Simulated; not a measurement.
InPS4 (I-4, No. 82) was calculated with PBEsol+SOC (plane waves, PAW).

Numerical settings: plane-wave cutoff 520 eV, 8×8×8 k mesh, Fermi–Dirac smearing 0.01 eV, PAW data made under PBE.

Cell (measured lattice):

```cif
data_In2P2S8
_chemical_formula_sum 'S8 In2 P2'
_space_group_name_H-M_alt 'I-4'
_space_group_IT_number 82
_space_group_name_Hall 'I -4'
_cell_length_a 5.62300
_cell_length_b 5.62300
_cell_length_c 9.05800
_cell_angle_alpha 90.000
_cell_angle_beta 90.000
_cell_angle_gamma 90.000
loop_
_atom_site_label
_atom_site_type_symbol
_atom_site_symmetry_multiplicity
_atom_site_Wyckoff_symbol
_atom_site_fract_x
_atom_site_fract_y
_atom_site_fract_z
_atom_site_occupancy
S1 S 8 g 0.30570 0.23890 0.13020 1
In1 In 2 a 0.00000 0.00000 0.00000 1
P1 P 2 d 0.50000 0.00000 0.25000 1
```
(The calculation used a cell of 6 atoms; values per cell refer to that cell.)

Q: Give the computed band gap, smallest direct gap on the k points sampled and direct gap at Γ.

A: 
- band gap = 2.35 eV (indirect)
- smallest direct gap on the k points sampled = 2.47 eV
- direct gap at Γ = 2.74 eV

Note: cell and atoms aren't relaxed at this level (largest force component 0.19 eV/Å, pressure 0.8 GPa).

Computed values are for the static lattice.

The program is a code for electronic structure.
